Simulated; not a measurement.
Born–Oppenheimer molecular dynamics of BH4NO (7 atoms, charge 0, multiplicity 1). It starts from a relaxed structure.

These are results of RKS r2SCAN-D4/def2-SVP, not measurements.

| Property | Result |
| --- | --- |
| ensemble | NVE (velocity Verlet) |
| time step | 1 fs |
| steps asked | 150 |
| starting velocities drawn for | 300 K |
| masses | H 2.014 u |
| seed | 970445 |

Frames 2 fs apart, positions in Å, forces in eV/Å.

Velocities at 70 fs (Å/ps):

```
B -2.79 2.47 -2.42
O 1.70 -0.42 0.98
H -20.81 -1.54 6.99
N 1.76 -0.36 -3.69
H -3.11 4.65 4.77
H 2.99 -2.92 4.46
H 10.11 -7.56 14.69
```

```xyz
7
Properties=species:S:1:pos:R:3:forces:R:3 time_fs=70 energy_less_start_eV=0.069 T=195
B 0.084 0.053 0.010 -0.47 0.07 0.23
O -0.023 -0.518 1.268 0.01 0.10 -0.46
H -0.910 -0.464 1.655 0.34 0.09 -0.30
N 1.255 -0.010 -0.748 -0.08 0.30 -0.19
H 2.089 -0.436 -0.389 0.60 -0.18 0.01
H 1.353 0.543 -1.603 0.05 -0.45 0.49
H -0.807 0.650 -0.543 -0.46 0.06 0.22
7
Properties=species:S:1:pos:R:3:forces:R:3 time_fs=72 energy_less_start_eV=0.135 T=98
B 0.078 0.058 0.006 0.52 -0.52 0.70
O -0.020 -0.519 1.270 -1.42 0.24 0.01
H -0.944 -0.467 1.664 1.83 0.02 -0.94
N 1.258 -0.010 -0.755 -0.52 -0.17 0.81
H 2.089 -0.428 -0.380 0.59 -0.17 -0.01
H 1.360 0.534 -1.592 0.16 0.06 -0.30
H -0.793 0.637 -0.513 -1.15 0.55 -0.27
7
Properties=species:S:1:pos:R:3:forces:R:3 time_fs=74 energy_less_start_eV=0.146 T=83
B 0.074 0.061 0.004 1.01 -0.79 0.89
O -0.021 -0.519 1.271 -1.28 0.27 -0.18
H -0.945 -0.469 1.656 1.71 0.02 -0.85
N 1.260 -0.011 -0.760 -0.44 -0.67 1.65
H 2.099 -0.424 -0.370 0.15 0.02 -0.18
H 1.370 0.526 -1.585 0.22 0.43 -0.84
H -0.801 0.634 -0.487 -1.36 0.72 -0.49
7
Properties=species:S:1:pos:R:3:forces:R:3 time_fs=76 energy_less_start_eV=0.066 T=200
B 0.073 0.061 0.006 0.64 -0.52 0.66
O -0.024 -0.519 1.272 0.40 0.19 -0.93
H -0.915 -0.470 1.633 0.02 0.10 -0.08
N 1.261 -0.014 -0.761 -0.11 -0.54 1.42
H 2.113 -0.419 -0.364 -0.26 0.17 -0.31
H 1.383 0.525 -1.594 0.11 0.20 -0.45
H -0.833 0.644 -0.471 -0.80 0.41 -0.31
7
Properties=species:S:1:pos:R:3:forces:R:3 time_fs=78 energy_less_start_eV=0.085 T=175
B 0.074 0.059 0.009 -0.13 0.02 0.21
O -0.026 -0.518 1.271 2.50 0.03 -1.68
H -0.885 -0.470 1.608 -2.12 0.19 0.83
N 1.261 -0.018 -0.758 0.11 0.05 0.47
H 2.122 -0.411 -0.364 -0.36 0.14 -0.26
H 1.399 0.528 -1.610 -0.11 -0.32 0.41
H -0.881 0.661 -0.460 0.10 -0.11 0.01
7
Properties=species:S:1:pos:R:3:forces:R:3 time_fs=80 energy_less_start_eV=0.096 T=156
B 0.075 0.058 0.014 -0.73 0.49 -0.27
O -0.022 -0.517 1.266 1.93 -0.07 -1.16
H -0.892 -0.466 1.598 -1.60 0.15 0.66
N 1.262 -0.022 -0.754 0.00 0.54 -0.27
H 2.124 -0.401 -0.369 -0.14 -0.03 -0.06
H 1.413 0.526 -1.619 -0.28 -0.58 0.89
H -0.927 0.677 -0.450 0.81 -0.49 0.21
7
Properties=species:S:1:pos:R:3:forces:R:3 time_fs=82 energy_less_start_eV=0.099 T=151
B 0.074 0.058 0.017 -0.92 0.75 -0.67
O -0.015 -0.516 1.258 -0.45 -0.11 0.14
H -0.928 -0.460 1.600 0.72 0.00 -0.20
N 1.263 -0.024 -0.750 -0.33 0.60 -0.31
H 2.124 -0.392 -0.374 0.15 -0.22 0.18
H 1.422 0.512 -1.612 -0.33 -0.39 0.63
H -0.957 0.683 -0.435 1.16 -0.64 0.24
7
Properties=species:S:1:pos:R:3:forces:R:3 time_fs=84 energy_less_start_eV=0.137 T=96
B 0.069 0.061 0.018 -0.69 0.73 -0.85
O -0.008 -0.515 1.250 -1.76 -0.15 0.91
H -0.951 -0.453 1.598 1.96 -0.10 -0.62
N 1.262 -0.025 -0.747 -0.58 0.20 0.39
H 2.126 -0.386 -0.377 0.18 -0.29 0.30
H 1.424 0.492 -1.594 -0.22 0.16 -0.24
H -0.967 0.677 -0.416 1.12 -0.56 0.12
7
Properties=species:S:1:pos:R:3:forces:R:3 time_fs=86 energy_less_start_eV=0.104 T=146
B 0.062 0.067 0.017 -0.09 0.39 -0.68
O -0.005 -0.515 1.245 -1.44 -0.17 0.86
H -0.939 -0.448 1.585 1.55 -0.12 -0.39
N 1.260 -0.026 -0.743 -0.52 -0.23 1.08
H 2.131 -0.386 -0.373 -0.10 -0.21 0.26
H 1.422 0.475 -1.580 -0.10 0.60 -0.98
H -0.955 0.661 -0.395 0.70 -0.27 -0.14
7
Properties=species:S:1:pos:R:3:forces:R:3 time_fs=88 energy_less_start_eV=0.068 T=196
B 0.054 0.073 0.012 0.79 -0.22 -0.18
O -0.005 -0.515 1.242 0.40 -0.22 0.05
H -0.899 -0.446 1.566 -0.41 -0.02 0.42
N 1.257 -0.027 -0.736 -0.18 -0.10 0.77
H 2.135 -0.389 -0.365 -0.40 -0.09 0.15
H 1.419 0.469 -1.584 -0.11 0.43 -0.72
H -0.930 0.640 -0.377 -0.09 0.22 -0.50
7
Properties=species:S:1:pos:R:3:forces:R:3 time_fs=90 energy_less_start_eV=0.140 T=92
B 0.050 0.080 0.007 1.52 -0.81 0.39
O -0.004 -0.516 1.238 2.19 -0.28 -0.73
H -0.867 -0.443 1.554 -2.29 0.11 1.17
N 1.254 -0.028 -0.727 0.17 0.44 -0.32
H 2.131 -0.395 -0.354 -0.49 -0.03 0.09
H 1.413 0.470 -1.601 -0.21 -0.13 0.22
H -0.907 0.623 -0.368 -0.89 0.70 -0.82
7
Properties=species:S:1:pos:R:3:forces:R:3 time_fs=92 energy_less_start_eV=0.118 T=122
B 0.051 0.083 0.004 1.42 -0.94 0.64
O 0.001 -0.517 1.233 1.05 -0.18 -0.26
H -0.875 -0.439 1.563 -1.20 0.03 0.75
N 1.250 -0.028 -0.719 0.31 0.84 -1.18
H 2.118 -0.401 -0.341 -0.30 -0.06 0.09
H 1.403 0.469 -1.614 -0.22 -0.48 0.85
H -0.900 0.620 -0.374 -1.07 0.80 -0.88
```

Of the whole run (150 fs, mean temperature of the second half 152 K): The conserved energy stayed within 0.91 meV per atom of its start (net change 0.38 meV per atom), so the integration is sound. Over the second half the temperature averaged 0.51 of the 300 K drawn at the start: a run that starts near a minimum puts about half its kinetic energy into the potential. A run of 0.15 ps of so small a system gives no equilibrium averages.

Time of the run: 5.5 min on 1 thread of Arm Neoverse V1, with other jobs on the host, peak memory 0.11 GiB.
